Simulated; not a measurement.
We consider cubic perovskite CsSnBr3, described by PBEsol+SOC (PAW).

Numerical settings: plane-wave cutoff 520 eV, 6×6×6 k mesh, Fermi–Dirac smearing 0.01 eV, PAW data made under PBE.

Properties against volume:

| V (Å³/atom) | P (GPa) | direct gap at Γ (eV) | smallest gap on the k mesh (eV) |
|---|---|---|---|
| 35.936 | 1.60 | 4.976 | 0.340 |
| 36.701 | 1.00 | 4.943 | 0.328 |
| 37.466 | 0.47 | 4.911 | 0.263 |
| 38.230 | 0.00 | 4.880 | 0.147 |
| 38.995 | -0.42 | 4.851 | 0.038 |
| 39.759 | -0.77 | 4.822 | 0.063 |
| 40.524 | -1.11 | 4.795 | 0.159 |

The fundamental gap (0.15 eV at the equilibrium volume, with added k points) lies elsewhere than Γ–Γ. The smallest gap nearly closes around 39 Å³/atom and opens again on further expansion, because the band edges at R cross there. At the equilibrium volume this level thus gives an inverted gap, whereas the real cubic CsSnBr3 is an ordinary semiconductor with a much wider gap.

Note: the cubic symmetry was held at every volume, so the cell can be a saddle point above a distorted one.

The program is a quantum-chemistry and plane-wave code.
